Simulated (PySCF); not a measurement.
C4H5FO.
Numbering: `[F:1][C@@H:2]1[CH:3]=[CH:4][O:5][CH2:6]1` (hydrogens: H7 on C2; H8 on C3; H9 on C4; H10, H11 on C6)

Structure used (PBE0-D3(BJ)/def2-SVP), in Å, numbered top down from 1:
```
atom  x, y, z in Å
F1    -0.9646   -1.2627    1.2588
C2    -0.2673   -0.9056    0.1122
C3     1.0591   -0.3061    0.4473
C4     0.9663    1.0148    0.2390
O5    -0.1930    1.4352   -0.2965
C6    -0.9479    0.2631   -0.5980
H7    -0.2241   -1.8101   -0.5161
H8     1.8997   -0.8380    0.8872
H9     1.6925    1.8045    0.4389
H10   -0.9406    0.1259   -1.6913
H11   -1.9821    0.3935   -0.2506
```

Computed, not measured: PBE0-D3(BJ)/def2-SVP geometry optimisation, gas phase in PySCF 2.14.0.

Masses are those of the commonest isotopes; rigid-rotor values at the optimised geometry. The values belong to one conformer with, in the numbering `[F:1][C@@H:2]1[CH:3]=[CH:4][O:5][CH2:6]1`, F1–C2–C3–C4 -106°, C3–C4–O5–C6 -5°, C4–O5–C6–C2 13°, F1–C2–C6–O5 103°.

Question: What are A, B and C (MHz)?

Answer: Ia = 73.63, Ib = 140.05, Ic = 182.15 u·Å²; 505379 MHz·u·Å²/I gives A = 6863, B = 3609, C = 2775 MHz.

Question: Classify the top.

Answer: An asymmetric top; Ray's κ = -0.592.

Question: Is it planar, by Δ = Ic − Ia − Ib?

Answer: Not planar: Δ = Ic − Ia − Ib = -31.54 u·Å². For a rigid frame Δ = −2 Σ m c², so Σ m c² = 15.77 u·Å² lies off the ab plane: 4.50 from hydrogen and 11.27 from heavier atoms. The atom farthest from that plane is 1.48 Å away.

Question: Give the other two planar moments, Paa and Pbb, and the rms extents of the mass along the axes.

Answer: Paa = Σ m a² = (Ib + Ic − Ia)/2 = 124.28 and Pbb = Σ m b² = (Ia + Ic − Ib)/2 = 57.87 u·Å². With the mass M = 88.03 u, the rms extents √(P/M) along a, b and c are 1.19, 0.81, 0.42 Å.

Question: Which lines would a microwave search look for?

Answer: The dipole components are |μa| = 0.77 D, |μb| = 0.12 D, |μc| = 1.42 D. Intensities carry the squares of the components, which stand as 0.29 : 0.01 : 1.00 (a : b : c). Some lines, for components of 0.1 D or more:

```
type  branch         J(Ka,Kc)    MHz  lower level (cm⁻¹)
   a       Q  1(1,0) ← 1(1,1)    834               0.321
   a       Q  2(1,1) ← 2(1,2)   2502               0.719
   c       Q  2(1,2) ← 2(0,2)   2562               0.634
   c       Q  1(1,1) ← 1(0,1)   3255               0.213
   b       Q  1(1,0) ← 1(0,1)   4089               0.213
   b       Q  2(1,1) ← 2(0,2)   5064               0.634
   a       R  1(0,1) ← 0(0,0)   6383               0.000
   b       R  2(0,2) ← 1(1,1)   9371               0.321
   b       R  1(1,1) ← 0(0,0)   9638               0.000
   c       Q  2(2,1) ← 2(1,1)   9765               0.803
   b       Q  2(2,0) ← 2(1,1)   9905               0.803
   c       R  1(1,0) ← 0(0,0)  10472               0.000
   a       R  2(1,2) ← 1(1,1)  11932               0.321
   b       Q  2(2,1) ← 2(1,2)  12267               0.719
   a       R  2(0,2) ← 1(0,1)  12625               0.213
   a       R  2(1,1) ← 1(1,0)  13600               0.349
   b       R  2(1,2) ← 1(0,1)  15187               0.213
   c       R  2(1,1) ← 1(0,1)  17689               0.213
   b       R  2(2,1) ← 1(1,0)  23365               0.349
   c       R  2(2,0) ← 1(1,0)  23505               0.349
   c       R  2(2,1) ← 1(1,1)  24199               0.321
   b       R  2(2,0) ← 1(1,1)  24339               0.321
```

Not checked by PBE0-D3(BJ)/def2-SVP frequencies. No vibrational averaging or centrifugal distortion is included, and the geometry carries the error of its method.

Time and hardware: the PBE0-D3(BJ)/def2-SVP geometry optimisation behind this (11 atoms in its input) needed 47 s (wall time) on one thread of Arm Neoverse V1, with a peak memory of 0.45 GiB. The host was shared with other jobs.
